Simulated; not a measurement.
Input file for the program: R-CCSD(T)/aug-cc-pVDZ on CH4 (SMILES C) with ghost functions, monomers drawn apart or pushed together.

Input:
```yaml
crystal:
  periodic: [false, false, false]
  atoms:
    - {symbol: C, position_ang: [0.33795909, -0.10090772, 3.27010523]}
    - {symbol: H, position_ang: [0.51021532, -0.64222146, 4.19903769]}
    - {symbol: H, position_ang: [0.80734645, 0.88080071, 3.34238166]}
    - {symbol: H, position_ang: [0.77050522, -0.65476630, 2.43814195]}
    - {symbol: H, position_ang: [-0.73686975, 0.01066517, 3.12322761]}
basis:
  gaussian:
    orbitals: aug-cc-pVDZ
    ghost_atoms:
      - {symbol: O, position_ang: [1.00359382, -0.95433350, -0.00968551]}
      - {symbol: Ge, position_ang: [-0.47690790, 0.02248636, -0.24237354]}
      - {symbol: O, position_ang: [-0.30372657, 1.59505425, 0.58343886]}
      - {symbol: H, position_ang: [1.78806361, -0.53920456, -0.38303570]}
      - {symbol: H, position_ang: [-0.67766233, 0.40253068, -1.71474951]}
      - {symbol: H, position_ang: [-1.57730660, -0.84070289, 0.38618405]}
      - {symbol: H, position_ang: [-0.19935862, 1.50038717, 1.53632849]}
magnetization: {spin_polarized: false}
correlation: {method: ccsd_t, electrons: outside_noble_gas}
scf: {lower_state_search: off}
```

Output:

```
WARN dft: RAYON_NUM_THREADS=1 ignored (pool sized by the plan → 1); use --threads N
Functional definition: HF
these checks for a lower state are left out or cut short: stability, starts, cluster_reference, orbital_swaps, neighbouring_geometries, increment
integrals: 0.58 GiB planned
1358 factors; integrals over basis functions are off by at most 1.5e-3 eV
mean field: 0.37 GiB planned
mean field evaluation 1: about -1092.4910 eV, gradient 2.4e1 eV
mean field evaluation 2: about -1092.4909 eV, gradient 2.4e1 eV
mean field evaluation 4: about -1093.8860 eV, gradient 1.5e0 eV
mean field evaluation 8: about -1093.8975 eV, gradient 1.9e-4 eV
mean field -1093.89750305 eV, -40.1999917669 hartree, gradient 1.0e-6 eV, S^2 0.000000; 0 other end points of the search recorded, 0 dependent functions left out
1 core orbitals not correlated
reference -1093.89750305 eV, -40.1999917669 hartree; 4, 4 occupied and 172, 172 virtual orbitals, 1358 factors
second order -4.58579504 eV of doubles, -0.00000000 eV of singles
coupled cluster: 1.74 GiB planned
cycle   1  -5.05867787 eV  change   -4.7e-1 eV  update   4.2e-2
cycle   2  -5.20826575 eV  change   -1.5e-1 eV  update   1.3e-2
cycle   3  -5.21926239 eV  change   -1.1e-2 eV  update   3.0e-3
cycle   4  -5.21953801 eV  change   -2.8e-4 eV  update   8.1e-4
cycle   5  -5.21952210 eV  change    1.6e-5 eV  update   2.1e-4
cycle   6  -5.21955532 eV  change   -3.3e-5 eV  update   6.2e-5
cycle   7  -5.21957248 eV  change   -1.7e-5 eV  update   1.6e-5
cycle   8  -5.21957790 eV  change   -5.4e-6 eV  update   4.3e-6
perturbative correction -0.12379885 eV, -0.0045495238 hartree
Total energy: -1099.24087980 eV, -40.3963572404 hartree
Checks for a lower state left out: stability, starts, cluster_reference, orbital_swaps, neighbouring_geometries, increment
```

The calculation finished and met its thresholds.

Cost: around 20 core-seconds (rough).
